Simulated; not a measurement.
One change: `COC1(F)C=C1` becomes `OC1(F)C=C1`.

PBE0-D4/def2-TZVP geometries, multiplicity 1. Each molecule was computed in one conformer, which needn't be the lowest.

```csv
property,`COC1(F)C=C1`
HOMO energy (PBE/def2-TZVPP) / eV,-6.24
HOMO energy (PBE0/def2-TZVPP) / eV,-7.77
size of the dipole moment (B3LYP/def2-TZVPP) / D,2.03
HOMO–LUMO gap (B3LYP/def2-TZVPP) / eV,6.88
HOMO–LUMO gap (PBE/def2-TZVPP) / eV,4.76
size of the dipole moment (PBE/def2-TZVPP) / D,1.91
```

(1) Give the same properties after the change, and the shifts. (An estimate is asked.)

Answers

(1) The program gave:
| property | `OC1(F)C=C1` | shift |
| --- | --- | --- |
| HOMO energy (PBE/def2-TZVPP) / eV | -6.32 | -0.08 |
| HOMO energy (PBE0/def2-TZVPP) / eV | -7.85 | -0.08 |
| size of the dipole moment (B3LYP/def2-TZVPP) / D | 1.77 | -0.26 |
| HOMO–LUMO gap (B3LYP/def2-TZVPP) / eV | 6.98 | 0.10 |
| HOMO–LUMO gap (PBE/def2-TZVPP) / eV | 4.86 | 0.10 |
| size of the dipole moment (PBE/def2-TZVPP) / D | 1.65 | -0.26 |

Dipoles are sizes alone; their direction can turn.

B3LYP here is the variant with VWN-RPA as its local correlation; programs differ in this.

Positive LUMOs are unbound, so they and the gaps depend on the basis.

Wall times of runs on species here (8 to 11 atoms): PBE0-D4/def2-TZVPP single point (2 runs), 2.3 to 2.6 s each on 2 to 4 threads; PBE0-D4/def2-TZVP relaxation (2 runs), 23 to 25 s each on 2 to 4 threads; PBE0-D4/def2-TZVP vibrational analysis, 89 s on 2 threads. The processor was Arm Neoverse V2. The hosts were shared, and the program was a development build.
